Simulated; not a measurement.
An input meant for Li3H3⁺ (charge 1, doublet; with a point charge).

```yaml
crystal:
  periodic: [false, false, false]
  atoms:
    - {symbol: Li, position_ang: [0.304222, 0.313426, -0.035803]}
    - {symbol: Li, position_ang: [-0.234285, -0.542419, 3.086014]}
    - {symbol: Li, position_ang: [1.880840, 2.145662, -2.357147]}
    - {symbol: H, position_ang: [-0.848156, -0.721006, -1.433547]}
    - {symbol: H, position_ang: [-0.011219, -0.162800, 1.533044]}
    - {symbol: H, position_ang: [-1.091402, -1.032851, -0.792552]}
basis:
  gaussian: {orbitals: STO-3G, point_charges: [{charge: -1.00, position_ang: [5.967, 0.409, 0.060]}]}
total_charge: 1
magnetization: {spin_polarized: true, initial_magnetization: 1}
hamiltonian: {xc: {name: rPW86-PBE}}
kpoints: {mp_grid: {grid: [2, 2, 2]}}
output: {forces: true}
```

```sh
$ dft run in.yaml --threads 4 --pin off --events-out ev --progress --plain --max-ram 3916MiB
```

Shortened log:

```
Error: invalid value for `basis.gaussian`: such a run doesn't read kpoints; remove what it names
```

(1) What is wrong with this run?

Results:

(1) The input holds a key that doesn't belong there. The program refused the input.

Timing: the run behind this (6 atoms in its input) lasted 0.05 s of wall time on 4 threads of Arm Neoverse V1. The host was shared, so the time is rough. The program was a development build.
